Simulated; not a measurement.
## Molecular dynamics of BH4NO

The input (input.yaml):

```yaml
crystal:
  periodic: [false, false, false]
  atoms:
    - { symbol: B, position_ang: [-0.523204, -0.071763, -0.952016] }
    - { symbol: "N", position_ang: [1.189781, 0.139505, 1.702887] }
    - { symbol: H, position_ang: [1.27473, 0.997195, 2.247637] }
    - { symbol: H, position_ang: [1.991271, -0.435073, 1.961958] }
    - { symbol: H, position_ang: [1.34449, 0.41131, 0.730481] }
    - { symbol: O, position_ang: [-1.647922, -0.584257, -0.569777] }
    - { symbol: H, position_ang: [-2.087346, -1.303615, -1.040071] }
basis:
  gaussian: { orbitals: def2-SVP }
hamiltonian:
  xc: pbe0
md:
  timestep: 0.5
  n_steps: 200
  ensemble: nve
  temperature: 300.0
  initial_velocities: maxwell_boltzmann
  seed: 6577
```

Launched with:

```bash
$ dft run input.yaml --threads 1 --pin off --max-ram 2048MiB --backend cpu --events-out ev --progress --plain --runs-dir out
```

It starts at the highest image of a converged band. Of that band: Neighbouring images differ by up to 2.8 eV, so the band resolves the path poorly. A vibrational analysis at the climbing image gives one clearly imaginary mode, 155i cm⁻¹: a first-order saddle point.

Output, in part (one step line in 4, the closing report, with atoms numbered from 0):

```
md step     0: t =     0.00 fs  T =   300.0 K  F+E_penalty+E_count = -4268.89715768 eV  E_kin = 0.193890 eV  conserved = -4268.70326768 eV  (22 SCF iters)
md step     4: t =     2.00 fs  T =   256.8 K  F+E_penalty+E_count = -4268.86862445 eV  E_kin = 0.165998 eV  conserved = -4268.70262682 eV  (25 SCF iters)
md step     8: t =     4.00 fs  T =   253.4 K  F+E_penalty+E_count = -4268.86683687 eV  E_kin = 0.163764 eV  conserved = -4268.70307280 eV  (26 SCF iters)
md step    12: t =     6.00 fs  T =   220.0 K  F+E_penalty+E_count = -4268.84487243 eV  E_kin = 0.142168 eV  conserved = -4268.70270446 eV  (26 SCF iters)
md step    16: t =     8.00 fs  T =   232.4 K  F+E_penalty+E_count = -4268.85310895 eV  E_kin = 0.150232 eV  conserved = -4268.70287723 eV  (27 SCF iters)
md step    20: t =    10.00 fs  T =   246.3 K  F+E_penalty+E_count = -4268.86223705 eV  E_kin = 0.159191 eV  conserved = -4268.70304613 eV  (27 SCF iters)
md step    24: t =    12.00 fs  T =   215.6 K  F+E_penalty+E_count = -4268.84208463 eV  E_kin = 0.139364 eV  conserved = -4268.70272092 eV  (26 SCF iters)
md step    28: t =    14.00 fs  T =   210.9 K  F+E_penalty+E_count = -4268.83935333 eV  E_kin = 0.136300 eV  conserved = -4268.70305370 eV  (27 SCF iters)
md step    32: t =    16.00 fs  T =   177.1 K  F+E_penalty+E_count = -4268.81706500 eV  E_kin = 0.114455 eV  conserved = -4268.70260978 eV  (26 SCF iters)
md step    36: t =    18.00 fs  T =   208.4 K  F+E_penalty+E_count = -4268.83773697 eV  E_kin = 0.134711 eV  conserved = -4268.70302560 eV  (27 SCF iters)
md step    40: t =    20.00 fs  T =   208.7 K  F+E_penalty+E_count = -4268.83771408 eV  E_kin = 0.134891 eV  conserved = -4268.70282293 eV  (27 SCF iters)
md step    44: t =    22.00 fs  T =   217.6 K  F+E_penalty+E_count = -4268.84358363 eV  E_kin = 0.140657 eV  conserved = -4268.70292685 eV  (27 SCF iters)
md step    48: t =    24.00 fs  T =   215.1 K  F+E_penalty+E_count = -4268.84198459 eV  E_kin = 0.139015 eV  conserved = -4268.70296929 eV  (25 SCF iters)
md step    52: t =    26.00 fs  T =   195.4 K  F+E_penalty+E_count = -4268.82895440 eV  E_kin = 0.126318 eV  conserved = -4268.70263640 eV  (26 SCF iters)
md step    56: t =    28.00 fs  T =   230.7 K  F+E_penalty+E_count = -4268.85219015 eV  E_kin = 0.149077 eV  conserved = -4268.70311330 eV  (25 SCF iters)
md step    60: t =    30.00 fs  T =   220.9 K  F+E_penalty+E_count = -4268.84540100 eV  E_kin = 0.142747 eV  conserved = -4268.70265394 eV  (26 SCF iters)
md step    64: t =    32.00 fs  T =   249.5 K  F+E_penalty+E_count = -4268.86440309 eV  E_kin = 0.161232 eV  conserved = -4268.70317108 eV  (27 SCF iters)
md step    68: t =    34.00 fs  T =   215.1 K  F+E_penalty+E_count = -4268.84177632 eV  E_kin = 0.139026 eV  conserved = -4268.70275021 eV  (25 SCF iters)
md step    72: t =    36.00 fs  T =   202.5 K  F+E_penalty+E_count = -4268.83376554 eV  E_kin = 0.130848 eV  conserved = -4268.70291774 eV  (27 SCF iters)
md step    76: t =    38.00 fs  T =   181.3 K  F+E_penalty+E_count = -4268.82014413 eV  E_kin = 0.117201 eV  conserved = -4268.70294269 eV  (27 SCF iters)
md step    80: t =    40.00 fs  T =   155.4 K  F+E_penalty+E_count = -4268.80315564 eV  E_kin = 0.100444 eV  conserved = -4268.70271193 eV  (26 SCF iters)
md step    84: t =    42.00 fs  T =   167.6 K  F+E_penalty+E_count = -4268.81145526 eV  E_kin = 0.108317 eV  conserved = -4268.70313829 eV  (27 SCF iters)
md step    88: t =    44.00 fs  T =   128.9 K  F+E_penalty+E_count = -4268.78592090 eV  E_kin = 0.083313 eV  conserved = -4268.70260760 eV  (27 SCF iters)
md step    92: t =    46.00 fs  T =   147.3 K  F+E_penalty+E_count = -4268.79830502 eV  E_kin = 0.095186 eV  conserved = -4268.70311925 eV  (26 SCF iters)
md step    96: t =    48.00 fs  T =   121.7 K  F+E_penalty+E_count = -4268.78131669 eV  E_kin = 0.078665 eV  conserved = -4268.70265150 eV  (27 SCF iters)
md step   100: t =    50.00 fs  T =   150.4 K  F+E_penalty+E_count = -4268.80016259 eV  E_kin = 0.097176 eV  conserved = -4268.70298632 eV  (25 SCF iters)
md step   104: t =    52.00 fs  T =   167.8 K  F+E_penalty+E_count = -4268.81126807 eV  E_kin = 0.108436 eV  conserved = -4268.70283195 eV  (27 SCF iters)
md step   108: t =    54.00 fs  T =   196.7 K  F+E_penalty+E_count = -4268.82995530 eV  E_kin = 0.127105 eV  conserved = -4268.70285006 eV  (23 SCF iters)
md step   112: t =    56.00 fs  T =   229.7 K  F+E_penalty+E_count = -4268.85157736 eV  E_kin = 0.148472 eV  conserved = -4268.70310531 eV  (26 SCF iters)
md step   116: t =    58.00 fs  T =   216.9 K  F+E_penalty+E_count = -4268.84287380 eV  E_kin = 0.140205 eV  conserved = -4268.70266850 eV  (27 SCF iters)
md step   120: t =    60.00 fs  T =   246.7 K  F+E_penalty+E_count = -4268.86261133 eV  E_kin = 0.159448 eV  conserved = -4268.70316299 eV  (26 SCF iters)
md step   124: t =    62.00 fs  T =   222.3 K  F+E_penalty+E_count = -4268.84631979 eV  E_kin = 0.143703 eV  conserved = -4268.70261702 eV  (27 SCF iters)
md step   128: t =    64.00 fs  T =   247.0 K  F+E_penalty+E_count = -4268.86268993 eV  E_kin = 0.159646 eV  conserved = -4268.70304433 eV  (26 SCF iters)
md step   132: t =    66.00 fs  T =   244.5 K  F+E_penalty+E_count = -4268.86076625 eV  E_kin = 0.157994 eV  conserved = -4268.70277269 eV  (27 SCF iters)
md step   136: t =    68.00 fs  T =   271.1 K  F+E_penalty+E_count = -4268.87816959 eV  E_kin = 0.175200 eV  conserved = -4268.70296998 eV  (25 SCF iters)
md step   140: t =    70.00 fs  T =   276.2 K  F+E_penalty+E_count = -4268.88147069 eV  E_kin = 0.178539 eV  conserved = -4268.70293156 eV  (25 SCF iters)
md step   144: t =    72.00 fs  T =   263.4 K  F+E_penalty+E_count = -4268.87298451 eV  E_kin = 0.170233 eV  conserved = -4268.70275148 eV  (22 SCF iters)
md step   148: t =    74.00 fs  T =   288.5 K  F+E_penalty+E_count = -4268.88943149 eV  E_kin = 0.186457 eV  conserved = -4268.70297483 eV  (26 SCF iters)
md step   152: t =    76.00 fs  T =   312.2 K  F+E_penalty+E_count = -4268.90445534 eV  E_kin = 0.201756 eV  conserved = -4268.70269970 eV  (25 SCF iters)
md step   156: t =    78.00 fs  T =   380.6 K  F+E_penalty+E_count = -4268.94912079 eV  E_kin = 0.245983 eV  conserved = -4268.70313817 eV  (26 SCF iters)
md step   160: t =    80.00 fs  T =   387.5 K  F+E_penalty+E_count = -4268.95329123 eV  E_kin = 0.250467 eV  conserved = -4268.70282468 eV  (25 SCF iters)
md step   164: t =    82.00 fs  T =   391.4 K  F+E_penalty+E_count = -4268.95596247 eV  E_kin = 0.252933 eV  conserved = -4268.70302926 eV  (25 SCF iters)
md step   168: t =    84.00 fs  T =   375.3 K  F+E_penalty+E_count = -4268.94543592 eV  E_kin = 0.242545 eV  conserved = -4268.70289084 eV  (25 SCF iters)
md step   172: t =    86.00 fs  T =   375.1 K  F+E_penalty+E_count = -4268.94530196 eV  E_kin = 0.242422 eV  conserved = -4268.70287986 eV  (26 SCF iters)
md step   176: t =    88.00 fs  T =   377.2 K  F+E_penalty+E_count = -4268.94687710 eV  E_kin = 0.243810 eV  conserved = -4268.70306695 eV  (26 SCF iters)
md step   180: t =    90.00 fs  T =   340.2 K  F+E_penalty+E_count = -4268.92266291 eV  E_kin = 0.219858 eV  conserved = -4268.70280471 eV  (23 SCF iters)
md step   184: t =    92.00 fs  T =   320.4 K  F+E_penalty+E_count = -4268.91008392 eV  E_kin = 0.207051 eV  conserved = -4268.70303336 eV  (24 SCF iters)
md step   188: t =    94.00 fs  T =   286.2 K  F+E_penalty+E_count = -4268.88761360 eV  E_kin = 0.184999 eV  conserved = -4268.70261499 eV  (25 SCF iters)
md step   192: t =    96.00 fs  T =   339.6 K  F+E_penalty+E_count = -4268.92242661 eV  E_kin = 0.219513 eV  conserved = -4268.70291362 eV  (25 SCF iters)
md step   196: t =    98.00 fs  T =   418.0 K  F+E_penalty+E_count = -4268.97290641 eV  E_kin = 0.270165 eV  conserved = -4268.70274111 eV  (26 SCF iters)
md step   200: t =   100.00 fs  T =   537.5 K  F+E_penalty+E_count = -4269.05046176 eV  E_kin = 0.347393 eV  conserved = -4268.70306912 eV  (23 SCF iters)
Total energy: -4269.05048657 eV, -156.8847117152 hartree
Atom 0 at    -0.713971     0.072073    -1.242128 Å, force     0.102880     0.447830    -0.830426 eV/Å
Atom 1 at     1.045560     0.106451     1.672780 Å, force    -0.040233    -0.072816     0.837457 eV/Å
Atom 2 at     1.463446     1.030152     1.868007 Å, force    -0.374306    -0.372205    -0.203034 eV/Å
Atom 3 at     1.118965    -0.401722     2.572471 Å, force    -0.111606     0.323451    -0.484838 eV/Å
Atom 4 at     1.721698    -0.357091     1.079117 Å, force     0.323600    -0.124503    -0.312296 eV/Å
Atom 5 at    -1.452945    -0.642347    -0.467988 Å, force     0.487954    -0.248643     0.711059 eV/Å
Atom 6 at    -0.825759    -0.762736     0.294403 Å, force    -0.388289     0.046886     0.282079 eV/Å
Dipole moment:     0.425460    -0.244028     0.786404 e Å
```

The run went to its last step. The conserved energy stayed within 0.1 meV per atom of its start (net change 0.028 meV per atom), so the integration is sound. A run of 0.1 ps of so small a system gives no equilibrium averages. The orbitals stay closed-shell, which can raise the energy where a bond breaks towards radicals; this wasn't checked here.

Between its relaxed ends the band would form N2–H5 and break B1–N2, B1–H5. These pairs go: N2–H5 1.02 → 1.01 Å, B1–N2 3.17 → 3.40 Å, B1–H5 2.56 → 3.39 Å. In the last frame they stand as after the step (other bonds may differ from the relaxed reactants and products). It ends as BHO + H3N. Pairs count as bonded within 1.25 times the sum of covalent radii (0.12 Å more for H–H).

Last frame:

```xyz
7
Properties=species:S:1:pos:R:3
B -0.714 0.072 -1.242
N 1.046 0.106 1.673
H 1.463 1.030 1.868
H 1.119 -0.402 2.572
H 1.722 -0.357 1.079
O -1.453 -0.642 -0.468
H -0.826 -0.763 0.294
```

Run time: 5.3 min on 1 thread of Intel(R) Xeon(R) Platinum 8259CL CPU @ 2.50GHz (Skylake/Cascade Lake) (shared host), peak memory 0.12 GiB.
